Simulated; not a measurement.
Species: cyclopenta-1,3-diene, C$_{5}$H$_{6}$ (charge 0, singlet). SMILES: C1=CCC=C1
Structure (B3LYP-D3(BJ)/def2-TZVP minimum search):
```xyz
11

C     -0.9587     0.7443    -0.1965
C      0.3189     1.1575    -0.1459
C      1.2075    -0.0245     0.1102
C      0.2403    -1.1689     0.1970
C     -1.0077    -0.7043     0.0170
H     -1.8248     1.3680    -0.3667
H      0.6778     2.1685    -0.2663
H      1.7887     0.0918     1.0330
H      1.9409    -0.1676    -0.6925
H      0.5305    -2.1930     0.3766
H     -1.9147    -1.2920     0.0253
```
Unstable Hartree-Fock reference: C1=CCC=C1.

Wanted: enthalpy of formation at 298 K (from the atomisation energy, B3LYP-D3(BJ)/def2-TZVP harmonic zero-point and thermal terms from the program, and the atoms' enthalpies of formation in the G2/97 table; no spin-orbit terms, and no core term in the frozen-core levels), in eV. Correlated levels leave the core frozen unless marked. UHF or UKS for open shells. Spin-orbit coupling is left out. No relativistic terms. The coupled-cluster limit lacks core correlation, which all-electron functionals hold. Basis-set limits of correlation are two-point, X^-3; Hartree-Fock from the larger set. [CCSD(T)-MP2]/basis is that difference in the basis named.

| level | program | enthalpy of formation at 298 K (eV) | minus last row |
|---|---|---|---|
| HF/aug-cc-pVTZ | unnamed code | 14.48 | 12.95 |
| HF/cc-pVTZ | unnamed code | 14.49 | 12.96 |
| PBE/def2-TZVPD | unnamed code | 0.07 | -1.46 |
| BLYP/def2-TZVPD | unnamed code | 2.03 | 0.50 |
| revPBE/def2-TZVPD | unnamed code | 1.89 | 0.36 |
| SCS-MP2/STO-3G | unnamed code | 0.73 | -0.80 |
| SCS-MP2/cc-pVDZ | unnamed code | 4.69 | 3.16 |
| CCSD(T)/STO-3G | unnamed code | 0.24 | -1.29 |
| CCSD(T)/cc-pVTZ | unnamed code | 2.74 | 1.21 |
| RI-MP2/CBS(aug-cc-pVTZ,aug-cc-pVQZ)+[CCSD(T)-MP2]/aug-cc-pVTZ | unnamed code | 1.53 | 0.00 |
